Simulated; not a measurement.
C₂H₃ClO, SMILES `ClC1CO1`. The species carries charge 0 and has multiplicity 1. All single points use the PBE0-D4/def2-TZVP geometry.

```xyz
7

Cl    1.091   -0.749    1.647
C    -0.193   -0.129    0.625
C     0.091    0.280   -0.739
O    -0.606   -0.930   -0.426
H    -0.971    0.333    1.224
H     1.098    0.143   -1.118
H    -0.510    1.052   -1.211
```

Problem. What is the dipole moment at B3LYP/def2-TZVPP? (An estimate is asked.)

Solution. The calculation gave: 2.15 D, with components (-0.29, 2.04, -0.63) D in this frame, pointing from negative to positive charge.

Problem. And with PBE, r2SCAN, ωB97M-V? (An estimate is asked.)

Solution. The calculation gave: PBE 2.02 D, r2SCAN 2.13 D, ωB97M-V 2.16 D.

Problem. Give the Mulliken charges with B3LYP, r2SCAN, ωB97M-V in def2-TZVPP. (Estimate.)

Solution. The program gave:
```tsv
atom	B3LYP	r2SCAN	ωB97M-V
Cl1	-0.12	-0.14	-0.09
C2	0.13	0.19	0.09
C3	-0.02	0.04	-0.04
O4	-0.31	-0.31	-0.30
H5	0.12	0.09	0.12
H6	0.11	0.07	0.11
H7	0.10	0.06	0.10
```

B3LYP here is the variant with VWN-RPA as its local correlation; programs differ in this.

Wall times of runs on this molecule (7 atoms): PBE0-D4/def2-TZVPP single point, 1.5 s; B97M-V/def2-TZVPP single point, 4.5 s; wB97M-V/def2-TZVPP single point, 4.8 s; PBE0-D4/def2-TZVP relaxation, 11 s; PBE0-D4/def2-TZVP vibrational analysis, 45 s. They ran on 4 threads (processor not recorded). The program was a development build.
